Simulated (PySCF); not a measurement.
Gas-phase reaction: 6 C3H4 (propyne) + 2 HCl = 4 C4H6 (cyclic) + t-C2H2Cl2

Energies from PySCF, thermal terms from the rigid-rotor harmonic-oscillator model, ideal gas at 1 bar. † marks an energy on the PBE0/def2-TZVP geometry and frequencies; other levels use their own. All species are closed-shell singlets. B3LYP is the form with VWN-RPA correlation.

| level | ΔH°(298 K), kJ |
|---|---|
| B3LYP/def2-TZVP† | -225 |
| BLYP/def2-TZVP† | -163 |
| M06-2X/def2-TZVP† | ? |
| PBE/def2-TZVP† | ? |
| PBE0/def2-QZVP† | ? |
| PBE0/def2-TZVP | ? |
| ωB97M-V/def2-TZVP† | -326 |
| ωB97X-V/def2-TZVP† | -381 |

**Question.** What belongs in the gaps?

**Answer.** 
- M06-2X/def2-TZVP†, ΔH°(298 K), kJ: -288
- PBE/def2-TZVP†, ΔH°(298 K), kJ: -367
- PBE0/def2-QZVP†, ΔH°(298 K), kJ: -398
- PBE0/def2-TZVP, ΔH°(298 K), kJ: -408
